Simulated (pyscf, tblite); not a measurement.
# Routes from H₃C–ZnH + hydrogen fluoride (HF)

Candidate steps break at most two bonds and form at most two. Each was searched with GFN2-xTB (tblite) first. PySCF, gas phase, ωB97X-D3(BJ)/def2-SVP geometries. Energies: ωB97M-D3(BJ)/def2-TZVP, kcal/mol, from the separated reactants, singlet surface; ΔG‡ with ideal gas, 1 atm, RRHO with modes under 100 cm⁻¹ raised to 100, one conformer, R ln 2 for chiral ones without a mode under 150 cm⁻¹.

```
products                       type  ΔE‡     ΔE  ΔG‡ 298 K  ΔG‡ 900 K  ν‡ (cm⁻¹)
-------------  --------------------  ---  -----  ---------  ---------  ---------
H₃C–Zn–F + H₂  four-centre exchange  7.8  -16.7       15.0       32.3       932i
CH₄ + F–ZnH    four-centre exchange  8.0  -26.5       15.1       32.9      1028i
```

Row 1: On the reactant side the descent ends in a complex, 4.7 kcal/mol under the separated species and 11.4 kcal/mol under the saddle at ωB97X-D3(BJ)/def2-TZVP. 

Candidates for which no direct saddle was found, with how the search ended (this doesn't prove that none exists):
- F–CH₂–ZnH + H₂: search ended on a saddle between other species

Plain bond fissions and candidates not yet searched are not listed, and one of them may be faster. Each barrier is that of the saddle found; lower ones may exist. Elements up to Kr have no core potential and no relativistic terms here.
